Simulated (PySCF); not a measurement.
These 4 structures share the formula C4H3Cl. Method: PBE0-D3(BJ)/def2-SVP geometry optimisation, gas phase in PySCF. One conformer each; no zero-point energy, no entropy. No frequencies were run at this level. Point groups hold within 0.08 Å.

Question: Rank from lowest to highest electronic energy at this level (kcal/mol).
A. `C=C1C=C1Cl`
B. `C#C/C=C/Cl`
C. `ClC(=C)C#C`
D. `ClC=C1C=C1`

Answer: B (0.0), C (2.3), A (14.8), D (15.5).

As drawn, the lowest has a C≡C bond, which the highest lacks; the highest has a three-membered ring, which the lowest lacks. Neighbours under 2.5 kcal/mol apart (C#C/C=C/Cl and C#CC(=C)Cl; C=C1C=C1Cl and ClC=C1C=C1) can change places with a better method, another conformer or zero-point energy.

```json
{"SMILES": "C#C/C=C/Cl", "E (Eh)": "-613.73967", "E rel (kcal/mol)": "0.0", "dipole (D)": "0.80", "point group": "Cs", "A, B, C (MHz)": "48802, 1503, 1458"}
{"SMILES": "C#CC(=C)Cl", "E (Eh)": "-613.73594", "E rel (kcal/mol)": "2.3", "dipole (D)": "1.38", "point group": "Cs", "A, B, C (MHz)": "6853, 3083, 2126"}
{"SMILES": "C=C1C=C1Cl", "E (Eh)": "-613.71604", "E rel (kcal/mol)": "14.8", "dipole (D)": "1.57", "point group": "Cs", "A, B, C (MHz)": "11750, 2430, 2014"}
{"SMILES": "ClC=C1C=C1", "E (Eh)": "-613.71495", "E rel (kcal/mol)": "15.5", "dipole (D)": "3.48", "point group": "Cs", "A, B, C (MHz)": "17869, 2138, 1909"}
```

Question: As an exercise, what shares would exp(−E/RT) give at 2000 K from these electronic energies alone (no entropy, no degeneracies)?

Answer: RT = 3.974 kcal/mol: C#C/C=C/Cl 62.5 %, C#CC(=C)Cl 34.7 %, C=C1C=C1Cl 1.5 %, ClC=C1C=C1 1.3 %.

Run times: 4 timed runs behind this (PBE0-D3(BJ)/def2-SVP geometry optimisation; inputs of 8 atoms) took 7.5 to 19 s of wall time each, on one thread of Arm Neoverse V2 (where recorded). Some hosts were shared, so the times are rough.
